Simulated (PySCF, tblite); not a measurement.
# C₇H₁₁N₃, a complex of two parts: infrared bands, NMR shifts and interaction energy, part 3 of 4

tblite 0.8.0 and PySCF 2.14.0. Atoms count from 0, parts from 1. Earlier steps stand in the parts before.

## 7. Counterpoise and decomposition: SCAN-D3(BJ)/6-31G*

What the job is given:

```
{"job": {"kind": "inter", "xc": "SCAN", "basis": "6-31G*", "disp": "d3bj"}, "charge": 0, "multiplicity": 1, "parts": [{"atoms": "0-5", "charge": 0, "multiplicity": 1}, {"atoms": "6-20", "charge": 0, "multiplicity": 1}]}
C     -0.742835     0.057163     0.070088
C      0.645848    -0.094051     0.374298
N      1.752893    -0.225601     0.635189
H     -1.020812    -0.624450    -0.732278
H     -1.333783    -0.181030     0.979024
H     -0.943209     1.082008    -0.236684
C     -0.365854    -2.494011     2.884605
N     -1.193895    -1.489847     3.488740
C     -1.215222    -1.223423     4.833791
C     -2.077079    -0.195882     5.009152
N     -2.550465     0.130673     3.762990
C     -3.487511     1.185233     3.505990
C     -2.018739    -0.663716     2.803462
H     -0.702422    -2.662656     1.863698
H     -0.431794    -3.427770     3.445827
H      0.677848    -2.169704     2.858919
H     -0.629979    -1.776801     5.539229
H     -2.387953     0.315523     5.896842
H     -3.066418     2.154649     3.785731
H     -4.410855     1.029984     4.069598
H     -3.714905     1.189514     2.441565
```

Method: SCAN-D3(BJ)/6-31G* interaction energy, counterpoise and uncorrected, gas phase.

What it wrote:

```text
part 1, own basis, geometry of the cluster
coarse grid: 22896 points
cycle   1  E = -132.6411023503  dE =  2.318e-01  |g| = 4.293e-01  |ddm| = 2.500e+00
cycle   2  E = -132.4422483670  dE =  1.989e-01  |g| = 1.001e+00  |ddm| = 1.377e+00
cycle   3  E = -132.6786073381  dE = -2.364e-01  |g| = 1.878e-01  |ddm| = 9.674e-01
cycle   4  E = -132.6872928690  dE = -8.686e-03  |g| = 2.002e-02  |ddm| = 1.560e-01
cycle   5  E = -132.6873722537  dE = -7.938e-05  |g| = 9.212e-03  |ddm| = 2.055e-02
cycle   6  E = -132.6873908660  dE = -1.861e-05  |g| = 2.219e-03  |ddm| = 9.850e-03
cycle   7  E = -132.6873920460  dE = -1.180e-06  |g| = 3.427e-04  |ddm| = 2.247e-03
final grid: 49528 points
cycle   8  E = -132.6771725753  dE = -1.159e-05  |g| = 1.475e-02  |ddm| = 2.344e-02
cycle   9  E = -132.6768466960  dE =  3.259e-04  |g| = 4.032e-02  |ddm| = 4.482e-02
cycle  10  E = -132.6772219745  dE = -3.753e-04  |g| = 3.122e-03  |ddm| = 3.173e-02
cycle  11  E = -132.6772245901  dE = -2.616e-06  |g| = 1.585e-04  |ddm| = 3.254e-03
cycle  12  E = -132.6772245940  dE = -3.843e-09  |g| = 1.059e-04  |ddm| = 2.002e-04
cycle  13  E = -132.6772245966  dE = -2.681e-09  |g| = 1.901e-05  |ddm| = 9.053e-05
cycle  14  E = -132.6772245967  dE = -9.729e-11  |g| = 4.403e-07  |ddm| = 1.937e-05
converged SCF energy = -132.6772245967

part 2, own basis, geometry of the cluster
coarse grid: 55920 points
cycle   1  E = -304.6105484527  dE =  9.925e-01  |g| = 4.118e-01  |ddm| = 3.872e+00
cycle   2  E = -304.5941825903  dE =  1.637e-02  |g| = 4.885e-01  |ddm| = 1.276e+00
cycle   3  E = -304.6580951357  dE = -6.391e-02  |g| = 9.924e-02  |ddm| = 7.721e-01
cycle   4  E = -304.6601649808  dE = -2.070e-03  |g| = 3.790e-02  |ddm| = 1.378e-01
cycle   5  E = -304.6605344408  dE = -3.695e-04  |g| = 4.656e-03  |ddm| = 6.024e-02
cycle   6  E = -304.6605368158  dE = -2.375e-06  |g| = 3.252e-03  |ddm| = 7.269e-03
cycle   7  E = -304.6605392636  dE = -2.448e-06  |g| = 5.741e-04  |ddm| = 3.625e-03
final grid: 121000 points
cycle   8  E = -304.6355596441  dE = -1.092e-04  |g| = 9.101e-03  |ddm| = 3.953e-02
cycle   9  E = -304.6355416605  dE =  1.798e-05  |g| = 1.209e-02  |ddm| = 2.744e-02
cycle  10  E = -304.6355809049  dE = -3.924e-05  |g| = 2.895e-03  |ddm| = 1.808e-02
cycle  11  E = -304.6355830676  dE = -2.163e-06  |g| = 6.276e-04  |ddm| = 3.859e-03
cycle  12  E = -304.6355831195  dE = -5.189e-08  |g| = 4.317e-04  |ddm| = 9.896e-04
cycle  13  E = -304.6355831667  dE = -4.726e-08  |g| = 5.812e-05  |ddm| = 4.913e-04
cycle  14  E = -304.6355831674  dE = -7.186e-10  |g| = 1.953e-05  |ddm| = 7.471e-05
converged SCF energy = -304.6355831674

part 1, own basis, relaxed alone
coarse grid: 22896 points
cycle   1  E = -132.6410953589  dE =  2.359e-01  |g| = 4.314e-01  |ddm| = 2.502e+00
cycle   2  E = -132.4440191624  dE =  1.971e-01  |g| = 1.000e+00  |ddm| = 1.368e+00
cycle   3  E = -132.6788795965  dE = -2.349e-01  |g| = 1.877e-01  |ddm| = 9.604e-01
cycle   4  E = -132.6875442513  dE = -8.665e-03  |g| = 2.023e-02  |ddm| = 1.556e-01
cycle   5  E = -132.6876254605  dE = -8.121e-05  |g| = 9.155e-03  |ddm| = 2.083e-02
cycle   6  E = -132.6876438613  dE = -1.840e-05  |g| = 2.230e-03  |ddm| = 9.846e-03
cycle   7  E = -132.6876450465  dE = -1.185e-06  |g| = 3.522e-04  |ddm| = 2.269e-03
final grid: 49528 points
cycle   8  E = -132.6773998770  dE = -1.534e-05  |g| = 1.425e-02  |ddm| = 2.304e-02
cycle   9  E = -132.6771014478  dE =  2.984e-04  |g| = 3.866e-02  |ddm| = 4.286e-02
cycle  10  E = -132.6774457252  dE = -3.443e-04  |g| = 3.030e-03  |ddm| = 3.039e-02
cycle  11  E = -132.6774481791  dE = -2.454e-06  |g| = 1.588e-04  |ddm| = 3.141e-03
cycle  12  E = -132.6774481831  dE = -4.037e-09  |g| = 1.033e-04  |ddm| = 2.001e-04
cycle  13  E = -132.6774481856  dE = -2.546e-09  |g| = 1.960e-05  |ddm| = 9.007e-05
cycle  14  E = -132.6774481857  dE = -1.019e-10  |g| = 4.258e-07  |ddm| = 1.987e-05
converged SCF energy = -132.6774481857

part 2, own basis, relaxed alone
coarse grid: 55920 points
cycle   1  E = -304.6120233908  dE =  9.829e-01  |g| = 4.092e-01  |ddm| = 3.867e+00
cycle   2  E = -304.5963275050  dE =  1.570e-02  |g| = 4.838e-01  |ddm| = 1.252e+00
cycle   3  E = -304.6589999532  dE = -6.267e-02  |g| = 9.876e-02  |ddm| = 7.539e-01
cycle   4  E = -304.6610431862  dE = -2.043e-03  |g| = 3.807e-02  |ddm| = 1.373e-01
cycle   5  E = -304.6614166090  dE = -3.734e-04  |g| = 4.562e-03  |ddm| = 5.962e-02
cycle   6  E = -304.6614189731  dE = -2.364e-06  |g| = 3.127e-03  |ddm| = 7.131e-03
final grid: 121000 points
cycle   7  E = -304.6364266026  dE = -1.033e-04  |g| = 1.005e-02  |ddm| = 3.929e-02
cycle   8  E = -304.6364024089  dE =  2.419e-05  |g| = 1.448e-02  |ddm| = 2.311e-02
cycle   9  E = -304.6364510156  dE = -4.861e-05  |g| = 2.190e-03  |ddm| = 1.348e-02
cycle  10  E = -304.6364521498  dE = -1.134e-06  |g| = 3.939e-04  |ddm| = 2.689e-03
cycle  11  E = -304.6364521786  dE = -2.885e-08  |g| = 1.942e-04  |ddm| = 5.820e-04
cycle  12  E = -304.6364521867  dE = -8.016e-09  |g| = 8.741e-05  |ddm| = 3.011e-04
cycle  13  E = -304.6364521884  dE = -1.769e-09  |g| = 2.694e-05  |ddm| = 1.039e-04
cycle  14  E = -304.6364521886  dE = -1.874e-10  |g| = 5.550e-06  |ddm| = 3.558e-05
converged SCF energy = -304.6364521886

cluster
final grid: 170528 points
cycle   1  E = -437.3236399321  dE = -1.525e-02  |g| = 5.766e-02  |ddm| = 1.144e+00
cycle   2  E = -437.3206912713  dE =  2.949e-03  |g| = 1.280e-01  |ddm| = 2.037e-01
cycle   3  E = -437.3244158269  dE = -3.725e-03  |g| = 2.642e-02  |ddm| = 1.179e-01
cycle   4  E = -437.3245903910  dE = -1.746e-04  |g| = 4.637e-03  |ddm| = 3.230e-02
cycle   5  E = -437.3245944796  dE = -4.089e-06  |g| = 2.261e-03  |ddm| = 8.404e-03
cycle   6  E = -437.3245956775  dE = -1.198e-06  |g| = 8.294e-04  |ddm| = 3.894e-03
cycle   7  E = -437.3245958416  dE = -1.642e-07  |g| = 3.005e-04  |ddm| = 1.286e-03
cycle   8  E = -437.3245958604  dE = -1.881e-08  |g| = 1.097e-04  |ddm| = 3.719e-04
cycle   9  E = -437.3245958633  dE = -2.811e-09  |g| = 2.938e-05  |ddm| = 1.423e-04
cycle  10  E = -437.3245958635  dE = -2.083e-10  |g| = 1.026e-05  |ddm| = 4.395e-05
converged SCF energy = -437.3245958635

part 1 in the basis of the cluster
final grid: 170528 points
cycle   1  E = -132.6777906445  dE = -5.738e-04  |g| = 3.953e-03  |ddm| = 1.286e-01
cycle   2  E = -132.6777980931  dE = -7.449e-06  |g| = 1.874e-03  |ddm| = 9.588e-03
cycle   3  E = -132.6777971917  dE =  9.014e-07  |g| = 2.814e-03  |ddm| = 4.214e-03
cycle   4  E = -132.6777989064  dE = -1.715e-06  |g| = 8.235e-04  |ddm| = 2.630e-03
cycle   5  E = -132.6777990727  dE = -1.662e-07  |g| = 4.347e-05  |ddm| = 7.233e-04
cycle   6  E = -132.6777990732  dE = -5.910e-10  |g| = 1.691e-05  |ddm| = 7.483e-05
converged SCF energy = -132.6777990732

part 2 in the basis of the cluster
final grid: 170528 points
cycle   1  E = -304.6387024185  dE = -3.115e-03  |g| = 1.615e-02  |ddm| = 5.531e-01
cycle   2  E = -304.6387881550  dE = -8.574e-05  |g| = 1.496e-02  |ddm| = 6.525e-02
cycle   3  E = -304.6388390374  dE = -5.088e-05  |g| = 8.290e-03  |ddm| = 3.527e-02
cycle   4  E = -304.6388575640  dE = -1.853e-05  |g| = 2.385e-03  |ddm| = 1.252e-02
cycle   5  E = -304.6388591486  dE = -1.585e-06  |g| = 4.094e-04  |ddm| = 3.664e-03
cycle   6  E = -304.6388591727  dE = -2.403e-08  |g| = 2.622e-04  |ddm| = 8.801e-04
cycle   7  E = -304.6388591837  dE = -1.107e-08  |g| = 1.559e-04  |ddm| = 4.114e-04
cycle   8  E = -304.6388591895  dE = -5.752e-09  |g| = 4.167e-05  |ddm| = 1.911e-04
cycle   9  E = -304.6388591899  dE = -4.229e-10  |g| = 7.267e-06  |ddm| = 4.605e-05
converged SCF energy = -304.6388591899

Interaction energy (kcal/mol)
  counterpoise       -5.910
  uncorrected        -8.328
  dispersion part    -0.929
  deformation         0.688
  binding            -5.222

Decomposition of the uncorrected value (kcal/mol)
  electrostatic     -11.548
  Pauli              14.317
  orbital           -10.168
  dispersion         -0.929

Charge of each part in the cluster: -0.043 0.043
```

Wall time 4.2 min (1 thread of Intel Xeon at 2.50GHz, shared host); peak memory 0.65 GiB.

In short: -5.91 kcal/mol with counterpoise, basis-set superposition error 2.42.

## 8. Shielding tensors: PBE0/pcSseg-1 in dimethylsulfoxide

Same as in step 7 but for these lines:

```diff
@@ -1,2 +1,2 @@
-{"job": {"kind": "inter", "xc": "SCAN", "basis": "6-31G*", "disp": "d3bj"}, "charge": 0, "multiplicity": 1, "parts": [{"atoms": "0-5", "charge": 0, "multiplicity": 1}, {"atoms": "6-20", "charge": 0, "multiplicity": 1}]}
+{"job": {"kind": "nmr", "xc": "PBE0", "basis": "pcSseg-1", "pop": false, "solvent": "dimethylsulfoxide", "grid": 4}, "charge": 0, "multiplicity": 1, "parts": [{"atoms": "0-5", "charge": 0, "multiplicity": 1}, {"atoms": "6-20", "charge": 0, "multiplicity": 1}]}
 C     -0.742835     0.057163     0.070088
```

Method: GIAO PBE0/pcSseg-1 NMR shielding, non-relativistic, IEF-PCM dimethylsulfoxide.

What it wrote:

```text
coarse grid: 17608 points
cycle   1  E = -436.8936162838  dE =  1.534e+00  |g| = 4.680e-01  |ddm| = 4.178e+00
cycle   2  E = -436.8381722572  dE =  5.544e-02  |g| = 7.133e-01  |ddm| = 1.072e+00
cycle   3  E = -436.9424145264  dE = -1.042e-01  |g| = 1.449e-01  |ddm| = 5.682e-01
cycle   4  E = -436.9469047090  dE = -4.490e-03  |g| = 3.965e-02  |ddm| = 1.201e-01
cycle   5  E = -436.9471966296  dE = -2.919e-04  |g| = 1.479e-02  |ddm| = 2.993e-02
cycle   6  E = -436.9472390970  dE = -4.247e-05  |g| = 2.564e-03  |ddm| = 1.179e-02
cycle   7  E = -436.9472404755  dE = -1.379e-06  |g| = 7.055e-04  |ddm| = 2.712e-03
final grid: 456672 points
cycle   8  E = -437.0018744751  dE = -5.371e-05  |g| = 8.284e-03  |ddm| = 3.406e-02
cycle   9  E = -437.0018741053  dE =  3.699e-07  |g| = 8.658e-03  |ddm| = 1.327e-02
cycle  10  E = -437.0018915453  dE = -1.744e-05  |g| = 1.431e-03  |ddm| = 6.597e-03
cycle  11  E = -437.0018919753  dE = -4.300e-07  |g| = 2.474e-04  |ddm| = 1.319e-03
cycle  12  E = -437.0018919825  dE = -7.216e-09  |g| = 1.701e-04  |ddm| = 2.820e-04
cycle  13  E = -437.0018919885  dE = -5.995e-09  |g| = 3.447e-05  |ddm| = 1.327e-04
cycle  14  E = -437.0018919888  dE = -2.420e-10  |g| = 1.415e-05  |ddm| = 4.028e-05
converged SCF energy = -437.0018919888

GIAO shielding tensors (ppm)
atom      isotropic    diamagn.    paramagn.     s11        s22        s33       span
  0 C      184.023     257.068     -73.045    173.131    182.567    196.373     23.242
  1 C       55.576     265.490    -209.914    -62.653    -58.937    288.317    350.970
  2 N       -2.601     346.588    -349.189   -163.473   -156.118    311.789    475.262
  3 H       29.898      32.046      -2.148     25.939     27.807     35.947     10.007
  4 H       23.017      28.464      -5.447     11.680     18.485     38.885     27.205
  5 H       30.038      32.336      -2.298     25.728     27.704     36.683     10.954
  6 C      147.727     250.189    -102.462    127.689    131.029    184.465     56.776
  7 N       56.820     329.602    -272.782    -80.590     88.823    162.226    242.816
  8 C       59.793     246.628    -186.835    -15.605     64.503    130.480    146.084
  9 C       60.962     250.061    -189.100    -14.936     65.282    132.539    147.475
 10 N       56.454     338.905    -282.451    -80.046     88.495    160.914    240.960
 11 C      148.094     244.134     -96.041    125.737    131.096    187.448     61.711
 12 C      -32.735     265.786    -298.520   -209.032     -1.999    112.826    321.858
 13 H       27.463      32.908      -5.444     23.719     27.153     31.518      7.798
 14 H       27.704      27.928      -0.225     22.932     26.453     33.727     10.795
 15 H       27.602      33.497      -5.895     24.246     25.541     33.020      8.774
 16 H       24.412      26.585      -2.173     21.558     24.784     26.895      5.337
 17 H       24.408      26.887      -2.480     21.531     25.094     26.598      5.067
 18 H       27.694      29.519      -1.825     23.907     25.404     33.769      9.862
 19 H       27.723      24.448       3.274     23.271     25.827     34.070     10.799
 20 H       27.503      31.205      -3.702     22.927     27.757     31.825      8.898

== part 1 alone, relaxed ==
coarse grid: 5096 points
cycle   1  E = -132.5404890325  dE =  2.608e-01  |g| = 3.642e-01  |ddm| = 2.136e+00
cycle   2  E = -132.4720059580  dE =  6.848e-02  |g| = 6.797e-01  |ddm| = 8.247e-01
cycle   3  E = -132.5703182828  dE = -9.831e-02  |g| = 6.797e-02  |ddm| = 4.885e-01
cycle   4  E = -132.5713955064  dE = -1.077e-03  |g| = 1.726e-02  |ddm| = 5.311e-02
cycle   5  E = -132.5714632645  dE = -6.776e-05  |g| = 3.618e-03  |ddm| = 1.207e-02
cycle   6  E = -132.5714662098  dE = -2.945e-06  |g| = 5.903e-04  |ddm| = 2.828e-03
final grid: 132216 points
cycle   7  E = -132.5876369622  dE = -1.166e-05  |g| = 4.559e-03  |ddm| = 1.362e-02
cycle   8  E = -132.5876375173  dE = -5.551e-07  |g| = 4.347e-03  |ddm| = 6.170e-03
cycle   9  E = -132.5876420363  dE = -4.519e-06  |g| = 4.831e-04  |ddm| = 2.792e-03
cycle  10  E = -132.5876420812  dE = -4.491e-08  |g| = 1.737e-04  |ddm| = 4.192e-04
cycle  11  E = -132.5876420871  dE = -5.905e-09  |g| = 4.096e-05  |ddm| = 1.159e-04
cycle  12  E = -132.5876420875  dE = -3.991e-10  |g| = 3.058e-06  |ddm| = 2.814e-05
converged SCF energy = -132.5876420875

GIAO shielding tensors (ppm)
atom      isotropic    diamagn.    paramagn.     s11        s22        s33       span
  0 C      186.993     250.056     -63.063    179.354    179.429    202.197     22.844
  1 C       58.722     260.632    -201.910    -57.467    -57.459    291.092    348.559
  2 N       -6.283     342.590    -348.873   -166.873   -166.763    314.788    481.661
  3 H       29.411      27.825       1.586     24.747     27.163     36.323     11.576
  4 H       29.419      27.832       1.587     24.753     27.173     36.331     11.578
  5 H       29.419      27.826       1.593     24.759     27.162     36.336     11.577

== part 2 alone, relaxed ==
coarse grid: 12520 points
cycle   1  E = -304.3503292934  dE =  1.234e+00  |g| = 3.069e-01  |ddm| = 3.543e+00
cycle   2  E = -304.3556924383  dE = -5.363e-03  |g| = 3.022e-01  |ddm| = 6.032e-01
cycle   3  E = -304.3754317197  dE = -1.974e-02  |g| = 6.141e-02  |ddm| = 2.718e-01
cycle   4  E = -304.3760575295  dE = -6.258e-04  |g| = 2.380e-02  |ddm| = 5.054e-02
cycle   5  E = -304.3761858466  dE = -1.283e-04  |g| = 2.196e-03  |ddm| = 2.406e-02
cycle   6  E = -304.3761870547  dE = -1.208e-06  |g| = 3.374e-04  |ddm| = 3.081e-03
final grid: 324456 points
cycle   7  E = -304.4140849685  dE = -3.700e-05  |g| = 6.972e-03  |ddm| = 2.524e-02
cycle   8  E = -304.4140853627  dE = -3.942e-07  |g| = 7.103e-03  |ddm| = 1.185e-02
cycle   9  E = -304.4140975255  dE = -1.216e-05  |g| = 1.091e-03  |ddm| = 5.787e-03
cycle  10  E = -304.4140977699  dE = -2.444e-07  |g| = 1.679e-04  |ddm| = 8.148e-04
cycle  11  E = -304.4140977750  dE = -5.085e-09  |g| = 3.838e-05  |ddm| = 1.135e-04
cycle  12  E = -304.4140977753  dE = -3.166e-10  |g| = 1.731e-05  |ddm| = 4.172e-05
converged SCF energy = -304.4140977753

GIAO shielding tensors (ppm)
atom      isotropic    diamagn.    paramagn.     s11        s22        s33       span
  0 C      147.710     243.049     -95.339    124.595    131.135    187.400     62.805
  1 N       55.320     335.812    -280.492    -85.196     91.142    160.015    245.211
  2 C       60.106     254.180    -194.074    -15.861     64.152    132.027    147.888
  3 C       60.111     254.179    -194.068    -15.810     64.165    131.978    147.788
  4 N       55.315     335.818    -280.503    -85.217     91.133    160.028    245.245
  5 C      147.706     243.059     -95.354    124.565    131.161    187.391     62.826
  6 C      -38.027     251.334    -289.361   -215.761     -2.958    104.638    320.399
  7 H       27.505      28.769      -1.264     23.153     27.084     32.278      9.125
  8 H       27.743      27.838      -0.096     23.538     25.871     33.819     10.281
  9 H       27.746      27.846      -0.100     23.539     25.865     33.834     10.295
 10 H       24.326      32.108      -7.782     21.577     24.793     26.608      5.031
 11 H       24.330      32.111      -7.782     21.580     24.799     26.610      5.030
 12 H       27.740      27.841      -0.101     23.528     25.878     33.816     10.288
 13 H       27.744      27.844      -0.100     23.537     25.864     33.831     10.294
 14 H       27.505      28.764      -1.259     23.159     27.078     32.278      9.119
```

Run time: 5.1 min. Hardware: 1 thread of Intel Xeon at 2.50GHz, shared host; peak memory 1.2 GiB.

In short: δ C12 220.6, C1 132.3, C8 128.1, C9 126.9, H4 8.67, H17 7.28 ppm.

(Part 3 of 4 ends here.)
